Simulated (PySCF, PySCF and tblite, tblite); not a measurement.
# C3H7NO: a scan of pyramidal angle, part 3 of 4

PySCF and tblite. Atoms count from 0.

### 17 Couplings, coordinate held at -39.5: B3LYP/6-31G*+pcJ-1

The job: settings as JSON, then the geometry in Å.

```
{"job": {"kind": "j", "xc": "B3LYP", "basis": {"default": "6-31G*", "H": "pcJ-1", "N": "pcJ-1"}, "nuclei": ["H", "N"], "every": 1, "pop": false}, "charge": 0, "multiplicity": 1}
C      1.722013     0.168733     0.357459
O      1.066601    -0.091028    -0.876338
N     -0.304616    -0.179800    -0.862621
C     -1.276557     0.631932    -0.220896
C     -1.177381    -0.848840     0.035035
H      1.538204    -0.627076     1.086613
H      1.420170     1.133090     0.779156
H      2.780523     0.196884     0.112513
H     -2.039294     1.029720    -0.875276
H     -1.004024     1.288050     0.601844
H     -0.841512    -1.150715     1.023768
H     -1.867904    -1.537466    -0.430838
```

Output:

```text
coarse grid: 9752 points
cycle   1  E = -248.3549291023  dE =  6.955e-01  |g| = 5.067e-01  |ddm| = 2.925e+00
cycle   2  E = -248.3166262222  dE =  3.830e-02  |g| = 6.886e-01  |ddm| = 1.057e+00
cycle   3  E = -248.4062917666  dE = -8.967e-02  |g| = 1.159e-01  |ddm| = 6.521e-01
cycle   4  E = -248.4087370861  dE = -2.445e-03  |g| = 3.025e-02  |ddm| = 1.031e-01
cycle   5  E = -248.4089471025  dE = -2.100e-04  |g| = 7.008e-03  |ddm| = 2.931e-02
cycle   6  E = -248.4089577248  dE = -1.062e-05  |g| = 1.530e-03  |ddm| = 7.070e-03
cycle   7  E = -248.4089581973  dE = -4.725e-07  |g| = 6.388e-04  |ddm| = 1.781e-03
final grid: 93432 points
cycle   8  E = -248.3836872861  dE = -3.573e-05  |g| = 6.569e-03  |ddm| = 1.865e-02
cycle   9  E = -248.3836820314  dE =  5.255e-06  |g| = 8.335e-03  |ddm| = 1.209e-02
cycle  10  E = -248.3836977747  dE = -1.574e-05  |g| = 1.287e-03  |ddm| = 6.533e-03
cycle  11  E = -248.3836980750  dE = -3.002e-07  |g| = 2.462e-04  |ddm| = 1.066e-03
cycle  12  E = -248.3836980862  dE = -1.123e-08  |g| = 3.942e-05  |ddm| = 2.054e-04
cycle  13  E = -248.3836980865  dE = -2.638e-10  |g| = 1.733e-05  |ddm| = 4.394e-05
converged SCF energy = -248.3836980865

Indirect spin-spin couplings (Hz)
  i      j    bonds     total        FC       PSO       DSO        SD
  2 N    5 H    3     -1.638    -1.601    -0.103     0.030     0.036
  2 N    6 H    3     -1.638    -1.601    -0.103     0.030     0.036
  2 N    7 H    3     -6.049    -6.185    -0.059     0.237    -0.041
  2 N    8 H    2    -12.225   -12.273    -0.151     0.076     0.123
  2 N    9 H    2     -2.691    -2.644    -0.118     0.136    -0.064
  2 N   10 H    2     -2.689    -2.643    -0.118     0.136    -0.064
  2 N   11 H    2    -12.241   -12.289    -0.152     0.077     0.123
  5 H    6 H    2     -7.072    -6.487     1.850    -2.435         -
  5 H    7 H    2    -13.096   -12.462     1.965    -2.599         -
  5 H    8 H    5     -0.551    -0.137     1.196    -1.609         -
  5 H   10 H    5      0.216    -0.436    -1.654     2.306         -
  5 H   11 H    5     -0.565    -0.296     0.647    -0.916         -
  6 H    7 H    2    -13.098   -12.464     1.965    -2.599         -
  6 H    8 H    5     -0.564    -0.296     0.645    -0.913         -
  6 H    9 H    5      0.214    -0.438    -1.657     2.309         -
  6 H   11 H    5     -0.552    -0.139     1.196    -1.610         -
  7 H    8 H    5     -0.526    -0.069     1.148    -1.604         -
  7 H    9 H    5     -0.421    -0.070     0.752    -1.103         -
  7 H   10 H    5     -0.420    -0.069     0.752    -1.103         -
  7 H   11 H    5     -0.524    -0.067     1.148    -1.605         -
  8 H    9 H    2     -0.615     0.152     2.151    -2.918         -
  8 H   10 H    3      1.517     2.356     2.009    -2.848         -
  8 H   11 H    3      3.671     3.827     0.524    -0.680         -
  9 H   10 H    3      6.919     6.958     0.081    -0.120         -
  9 H   11 H    3      1.520     2.359     2.009    -2.848         -
 10 H   11 H    2     -0.646     0.120     2.151    -2.917         -
```

Run time: 8.7 s. Hardware: 1 thread of AMD EPYC 7B13, shared host; peak memory 0.74 GiB.

This run: HOMO -6.08 eV, LUMO 1.22 eV; dipole 2.51 D.

### 18 Couplings, coordinate held at 40.6: B3LYP/6-31G*+pcJ-1

The job: settings as JSON, then the geometry in Å.

```
{"job": {"kind": "j", "xc": "B3LYP", "basis": {"default": "6-31G*", "H": "pcJ-1", "N": "pcJ-1"}, "nuclei": ["H", "N"], "every": 1, "pop": false}, "charge": 0, "multiplicity": 1}
C      2.030720     0.171701     0.261342
O      0.932448    -0.050574    -0.592609
N     -0.257407    -0.002294     0.152342
C     -1.481315     0.628959    -0.166321
C     -1.382183    -0.856068     0.088006
H      2.090279    -0.596776     1.036648
H      1.971706     1.156660     0.732062
H      2.905333     0.118532    -0.383668
H     -1.693936     0.929333    -1.187794
H     -1.862030     1.297925     0.593815
H     -1.689964    -1.278175     1.035248
H     -1.531718    -1.503928    -0.770577
```

Output:

```text
coarse grid: 9752 points
cycle   1  E = -248.3628132873  dE =  6.732e-01  |g| = 4.952e-01  |ddm| = 2.917e+00
cycle   2  E = -248.3186166233  dE =  4.420e-02  |g| = 7.047e-01  |ddm| = 1.014e+00
cycle   3  E = -248.4120066428  dE = -9.339e-02  |g| = 1.062e-01  |ddm| = 6.118e-01
cycle   4  E = -248.4140357603  dE = -2.029e-03  |g| = 3.422e-02  |ddm| = 1.005e-01
cycle   5  E = -248.4143075774  dE = -2.718e-04  |g| = 5.422e-03  |ddm| = 3.100e-02
cycle   6  E = -248.4143124480  dE = -4.871e-06  |g| = 3.145e-03  |ddm| = 7.419e-03
final grid: 93432 points
cycle   7  E = -248.3881427165  dE = -3.172e-05  |g| = 7.578e-03  |ddm| = 1.617e-02
cycle   8  E = -248.3881286573  dE =  1.406e-05  |g| = 1.140e-02  |ddm| = 1.525e-02
cycle   9  E = -248.3881557623  dE = -2.711e-05  |g| = 1.343e-03  |ddm| = 8.657e-03
cycle  10  E = -248.3881561337  dE = -3.714e-07  |g| = 2.306e-04  |ddm| = 1.077e-03
cycle  11  E = -248.3881561411  dE = -7.421e-09  |g| = 1.122e-04  |ddm| = 2.117e-04
cycle  12  E = -248.3881561436  dE = -2.466e-09  |g| = 1.780e-05  |ddm| = 9.039e-05
cycle  13  E = -248.3881561436  dE = -6.037e-11  |g| = 2.373e-06  |ddm| = 1.626e-05
converged SCF energy = -248.3881561436

Indirect spin-spin couplings (Hz)
  i      j    bonds     total        FC       PSO       DSO        SD
  2 N    5 H    3     -1.953    -2.012     0.079    -0.052     0.033
  2 N    6 H    3     -1.950    -2.009     0.078    -0.052     0.033
  2 N    7 H    3    -14.568   -14.750    -0.035     0.220    -0.003
  2 N    8 H    2     -2.280    -2.264    -0.083     0.141    -0.074
  2 N    9 H    2    -11.210   -11.260    -0.150     0.081     0.119
  2 N   10 H    2    -11.212   -11.262    -0.151     0.081     0.119
  2 N   11 H    2     -2.274    -2.258    -0.083     0.141    -0.074
  5 H    6 H    2     -8.686    -8.061     1.911    -2.537         -
  5 H    7 H    2    -11.766   -11.060     2.016    -2.722         -
  5 H    8 H    5     -0.344     0.037     1.154    -1.534         -
  5 H    9 H    5     -0.158     0.056     0.728    -0.942         -
  5 H   11 H    5     -0.277    -0.069     0.588    -0.796         -
  6 H    7 H    2    -11.742   -11.036     2.017    -2.723         -
  6 H    8 H    5     -0.276    -0.069     0.584    -0.791         -
  6 H   10 H    5     -0.159     0.055     0.730    -0.945         -
  6 H   11 H    5     -0.344     0.037     1.154    -1.534         -
  7 H    8 H    5     -0.401    -0.075     0.795    -1.121         -
  7 H    9 H    5     -0.528    -0.145     0.984    -1.367         -
  7 H   10 H    5     -0.528    -0.145     0.984    -1.367         -
  7 H   11 H    5     -0.402    -0.076     0.795    -1.120         -
  8 H    9 H    2      0.470     1.288     2.213    -3.031         -
  8 H   10 H    3      1.237     2.084     2.045    -2.893         -
  8 H   11 H    3      6.371     6.425     0.147    -0.201         -
  9 H   10 H    3      3.201     3.367     0.526    -0.692         -
  9 H   11 H    3      1.235     2.082     2.045    -2.892         -
 10 H   11 H    2      0.424     1.241     2.211    -3.027         -
```

Wall time 9.2 s (1 thread of AMD EPYC 7B13, shared host); peak memory 0.74 GiB.

In short: HOMO -6.01 eV, LUMO 1.60 eV; dipole 0.54 D.

### 19 Couplings, coordinate held at -49.1: B3LYP/6-31G*+pcJ-1

The job: settings as JSON, then the geometry in Å.

```
{"job": {"kind": "j", "xc": "B3LYP", "basis": {"default": "6-31G*", "H": "pcJ-1", "N": "pcJ-1"}, "nuclei": ["H", "N"], "every": 1, "pop": false}, "charge": 0, "multiplicity": 1}
C      1.614448     0.168163     0.391712
O      1.041887    -0.094113    -0.868818
N     -0.347601    -0.213491    -1.033276
C     -1.215510     0.618457    -0.223799
C     -1.119936    -0.830902     0.026647
H      1.421946    -0.625361     1.121585
H      1.307701     1.134185     0.806617
H      2.681969     0.200003     0.183751
H     -2.065739     1.015940    -0.760254
H     -0.789184     1.301215     0.499144
H     -0.625731    -1.172843     0.926356
H     -1.900635    -1.489552    -0.327318
```

Output:

```text
coarse grid: 9752 points
cycle   1  E = -248.3553658612  dE =  6.597e-01  |g| = 5.462e-01  |ddm| = 2.894e+00
cycle   2  E = -248.2971897053  dE =  5.818e-02  |g| = 7.882e-01  |ddm| = 1.103e+00
cycle   3  E = -248.4134952578  dE = -1.163e-01  |g| = 1.174e-01  |ddm| = 6.997e-01
cycle   4  E = -248.4160345994  dE = -2.539e-03  |g| = 3.174e-02  |ddm| = 1.062e-01
cycle   5  E = -248.4162693237  dE = -2.347e-04  |g| = 7.265e-03  |ddm| = 3.155e-02
cycle   6  E = -248.4162808266  dE = -1.150e-05  |g| = 1.331e-03  |ddm| = 7.172e-03
cycle   7  E = -248.4162812424  dE = -4.158e-07  |g| = 4.142e-04  |ddm| = 1.406e-03
final grid: 93432 points
cycle   8  E = -248.3905347599  dE = -4.002e-05  |g| = 6.214e-03  |ddm| = 1.854e-02
cycle   9  E = -248.3905314969  dE =  3.263e-06  |g| = 7.354e-03  |ddm| = 1.060e-02
cycle  10  E = -248.3905442791  dE = -1.278e-05  |g| = 9.868e-04  |ddm| = 5.609e-03
cycle  11  E = -248.3905444523  dE = -1.731e-07  |g| = 3.151e-04  |ddm| = 1.049e-03
cycle  12  E = -248.3905444713  dE = -1.900e-08  |g| = 4.434e-05  |ddm| = 2.715e-04
cycle  13  E = -248.3905444716  dE = -3.222e-10  |g| = 2.112e-05  |ddm| = 5.220e-05
converged SCF energy = -248.3905444716

Indirect spin-spin couplings (Hz)
  i      j    bonds     total        FC       PSO       DSO        SD
  2 N    5 H    3     -1.737    -1.690    -0.158     0.067     0.043
  2 N    6 H    3     -1.708    -1.659    -0.159     0.066     0.043
  2 N    7 H    3     -5.933    -6.027    -0.096     0.240    -0.050
  2 N    8 H    2    -11.521   -11.505    -0.221     0.077     0.128
  2 N    9 H    2     -1.782    -1.661    -0.209     0.137    -0.049
  2 N   10 H    2     -1.781    -1.660    -0.208     0.137    -0.049
  2 N   11 H    2    -11.506   -11.491    -0.221     0.077     0.129
  5 H    6 H    2     -5.960    -5.396     1.818    -2.382         -
  5 H    7 H    2    -14.051   -13.461     1.899    -2.489         -
  5 H    8 H    5     -0.558    -0.116     1.194    -1.636         -
  5 H   11 H    5     -0.641    -0.352     0.685    -0.973         -
  6 H    7 H    2    -14.036   -13.445     1.900    -2.491         -
  6 H    8 H    5     -0.635    -0.349     0.679    -0.965         -
  6 H   11 H    5     -0.563    -0.121     1.197    -1.639         -
  7 H    8 H    5     -0.601    -0.107     1.211    -1.705         -
  7 H    9 H    5     -0.464    -0.110     0.745    -1.098         -
  7 H   10 H    5     -0.451    -0.099     0.740    -1.092         -
  7 H   11 H    5     -0.595    -0.101     1.210    -1.704         -
  8 H    9 H    2     -4.635    -3.910     2.130    -2.855         -
  8 H   10 H    3      4.866     5.753     2.025    -2.911         -
  8 H   11 H    3      7.379     7.510     0.443    -0.574         -
  9 H   10 H    3     10.020    10.111     0.168    -0.259         -
  9 H   11 H    3      4.863     5.750     2.024    -2.911         -
 10 H   11 H    2     -4.618    -3.893     2.131    -2.856         -
```

Run time: 9.3 s. Hardware: 1 thread of AMD EPYC 7B13, shared host; peak memory 0.78 GiB.

In short: HOMO -6.64 eV, LUMO 1.17 eV; dipole 2.81 D.

### 20 Couplings, coordinate held at -20.5: B3LYP/6-31G*+pcJ-1

The job: settings as JSON, then the geometry in Å.

```
{"job": {"kind": "j", "xc": "B3LYP", "basis": {"default": "6-31G*", "H": "pcJ-1", "N": "pcJ-1"}, "nuclei": ["H", "N"], "every": 1, "pop": false}, "charge": 0, "multiplicity": 1}
C      1.876578     0.175404     0.336243
O      1.074540    -0.079153    -0.822049
N     -0.265781    -0.133425    -0.607147
C     -1.369093     0.631015    -0.215847
C     -1.267653    -0.862101     0.041008
H      1.749685    -0.613315     1.083675
H      1.630709     1.145137     0.778970
H      2.903433     0.182799    -0.019480
H     -2.009457     1.007784    -1.006387
H     -1.316557     1.284999     0.657202
H     -1.149570    -1.175536     1.080488
H     -1.835028    -1.560912    -0.564572
```

Output:

```text
coarse grid: 9752 points
cycle   1  E = -248.3433561240  dE =  7.336e-01  |g| = 4.571e-01  |ddm| = 2.970e+00
cycle   2  E = -248.3151620068  dE =  2.819e-02  |g| = 6.070e-01  |ddm| = 1.010e+00
cycle   3  E = -248.3865771492  dE = -7.142e-02  |g| = 1.063e-01  |ddm| = 6.204e-01
cycle   4  E = -248.3886185886  dE = -2.041e-03  |g| = 2.991e-02  |ddm| = 9.563e-02
cycle   5  E = -248.3888219016  dE = -2.033e-04  |g| = 6.371e-03  |ddm| = 2.754e-02
cycle   6  E = -248.3888303350  dE = -8.433e-06  |g| = 1.757e-03  |ddm| = 6.691e-03
final grid: 93432 points
cycle   7  E = -248.3633422781  dE = -3.227e-05  |g| = 5.803e-03  |ddm| = 1.350e-02
cycle   8  E = -248.3633379218  dE =  4.356e-06  |g| = 7.340e-03  |ddm| = 9.499e-03
cycle   9  E = -248.3633500347  dE = -1.211e-05  |g| = 1.175e-03  |ddm| = 5.540e-03
cycle  10  E = -248.3633503080  dE = -2.733e-07  |g| = 1.910e-04  |ddm| = 1.212e-03
cycle  11  E = -248.3633503155  dE = -7.447e-09  |g| = 2.545e-05  |ddm| = 1.780e-04
cycle  12  E = -248.3633503156  dE = -9.300e-11  |g| = 1.361e-05  |ddm| = 3.186e-05
converged SCF energy = -248.3633503156

Indirect spin-spin couplings (Hz)
  i      j    bonds     total        FC       PSO       DSO        SD
  2 N    5 H    3     -1.587    -1.551    -0.052    -0.001     0.017
  2 N    6 H    3     -1.573    -1.537    -0.052    -0.001     0.017
  2 N    7 H    3     -8.090    -8.284    -0.012     0.228    -0.021
  2 N    8 H    2     -7.113    -7.173    -0.095     0.090     0.066
  2 N    9 H    2     -1.236    -1.257    -0.072     0.126    -0.032
  2 N   10 H    2     -1.233    -1.255    -0.072     0.126    -0.032
  2 N   11 H    2     -7.119    -7.179    -0.095     0.090     0.066
  5 H    6 H    2     -8.041    -7.428     1.911    -2.525         -
  5 H    7 H    2    -12.417   -11.746     2.019    -2.689         -
  5 H    8 H    5     -0.532    -0.153     1.171    -1.549         -
  5 H    9 H    5     -0.212    -0.162     0.107    -0.158         -
  5 H   11 H    5     -0.472    -0.229     0.630    -0.872         -
  6 H    7 H    2    -12.378   -11.705     2.020    -2.693         -
  6 H    8 H    5     -0.471    -0.229     0.629    -0.871         -
  6 H   10 H    5     -0.213    -0.161     0.110    -0.162         -
  6 H   11 H    5     -0.533    -0.154     1.171    -1.550         -
  7 H    8 H    5     -0.436    -0.031     1.051    -1.457         -
  7 H    9 H    5     -0.420    -0.064     0.794    -1.150         -
  7 H   10 H    5     -0.418    -0.062     0.793    -1.149         -
  7 H   11 H    5     -0.435    -0.030     1.051    -1.456         -
  8 H    9 H    2      5.234     6.001     2.114    -2.881         -
  8 H   10 H    3     -0.729     0.090     1.988    -2.807         -
  8 H   11 H    3      1.513     1.670     0.474    -0.632         -
  9 H   10 H    3      3.060     3.130     0.143    -0.213         -
  9 H   11 H    3     -0.728     0.091     1.988    -2.807         -
 10 H   11 H    2      5.235     6.002     2.114    -2.881         -
```

It took 9 s on 1 thread of AMD EPYC 7B13, shared host; peak memory 0.74 GiB.

This run: HOMO -5.52 eV, LUMO 1.25 eV; dipole 1.93 D.

### 21 Couplings, coordinate held at 20.2: B3LYP/6-31G*+pcJ-1

The job: settings as JSON, then the geometry in Å.

```
{"job": {"kind": "j", "xc": "B3LYP", "basis": {"default": "6-31G*", "H": "pcJ-1", "N": "pcJ-1"}, "nuclei": ["H", "N"], "every": 1, "pop": false}, "charge": 0, "multiplicity": 1}
C      2.005855     0.177395     0.301610
O      1.033683    -0.062122    -0.703637
N     -0.240207    -0.057033    -0.176285
C     -1.453490     0.631081    -0.190755
C     -1.353148    -0.862284     0.066062
H      1.977310    -0.598736     1.070937
H      1.859760     1.156148     0.766019
H      2.962476     0.151837    -0.215743
H     -1.901782     0.941743    -1.135143
H     -1.647083     1.314316     0.632100
H     -1.474656    -1.252384     1.073234
H     -1.735825    -1.525214    -0.710723
```

Output:

```text
coarse grid: 9752 points
cycle   1  E = -248.3456707882  dE =  7.280e-01  |g| = 4.426e-01  |ddm| = 2.964e+00
cycle   2  E = -248.3163936747  dE =  2.928e-02  |g| = 6.016e-01  |ddm| = 9.754e-01
cycle   3  E = -248.3864337064  dE = -7.004e-02  |g| = 9.497e-02  |ddm| = 5.890e-01
cycle   4  E = -248.3880133171  dE = -1.580e-03  |g| = 3.295e-02  |ddm| = 8.814e-02
cycle   5  E = -248.3882669900  dE = -2.537e-04  |g| = 3.864e-03  |ddm| = 2.831e-02
cycle   6  E = -248.3882702804  dE = -3.290e-06  |g| = 1.235e-03  |ddm| = 4.842e-03
final grid: 93432 points
cycle   7  E = -248.3622015489  dE = -3.093e-05  |g| = 6.108e-03  |ddm| = 1.446e-02
cycle   8  E = -248.3621960389  dE =  5.510e-06  |g| = 8.015e-03  |ddm| = 1.199e-02
cycle   9  E = -248.3622105818  dE = -1.454e-05  |g| = 1.303e-03  |ddm| = 6.669e-03
cycle  10  E = -248.3622108929  dE = -3.111e-07  |g| = 1.967e-04  |ddm| = 1.001e-03
cycle  11  E = -248.3622109000  dE = -7.051e-09  |g| = 3.199e-05  |ddm| = 1.529e-04
cycle  12  E = -248.3622109001  dE = -1.463e-10  |g| = 1.779e-05  |ddm| = 3.856e-05
converged SCF energy = -248.3622109001

Indirect spin-spin couplings (Hz)
  i      j    bonds     total        FC       PSO       DSO        SD
  2 N    5 H    3     -1.613    -1.648     0.047    -0.039     0.027
  2 N    6 H    3     -1.602    -1.637     0.047    -0.039     0.027
  2 N    7 H    3    -14.432   -14.660     0.006     0.220     0.002
  2 N    8 H    2      0.240     0.195    -0.049     0.128    -0.035
  2 N    9 H    2     -4.228    -4.288    -0.090     0.094     0.055
  2 N   10 H    2     -4.228    -4.287    -0.090     0.094     0.055
  2 N   11 H    2      0.241     0.196    -0.049     0.128    -0.035
  5 H    6 H    2     -8.734    -8.107     1.918    -2.546         -
  5 H    7 H    2    -11.831   -11.132     2.019    -2.718         -
  5 H    8 H    5     -0.357     0.006     1.161    -1.525         -
  5 H   11 H    5     -0.299    -0.078     0.645    -0.866         -
  6 H    7 H    2    -11.846   -11.148     2.018    -2.717         -
  6 H    8 H    5     -0.298    -0.077     0.643    -0.864         -
  6 H   11 H    5     -0.357     0.006     1.161    -1.525         -
  7 H    8 H    5     -0.588    -0.230     0.922    -1.280         -
  7 H    9 H    5     -0.588    -0.218     0.893    -1.263         -
  7 H   10 H    5     -0.587    -0.217     0.893    -1.263         -
  7 H   11 H    5     -0.588    -0.230     0.922    -1.280         -
  8 H    9 H    2      6.466     7.246     2.127    -2.906         -
  8 H   10 H    3     -0.785     0.037     2.001    -2.823         -
  8 H   11 H    3      2.669     2.755     0.212    -0.298         -
  9 H   10 H    3      1.402     1.561     0.439    -0.598         -
  9 H   11 H    3     -0.784     0.039     2.001    -2.823         -
 10 H   11 H    2      6.415     7.193     2.125    -2.904         -
```

Wall time 8.8 s (1 thread of AMD EPYC 7B13, shared host); peak memory 0.74 GiB.

In short: HOMO -5.47 eV, LUMO 1.33 eV; dipole 1.01 D.

(Part 3 of 4 ends here.)
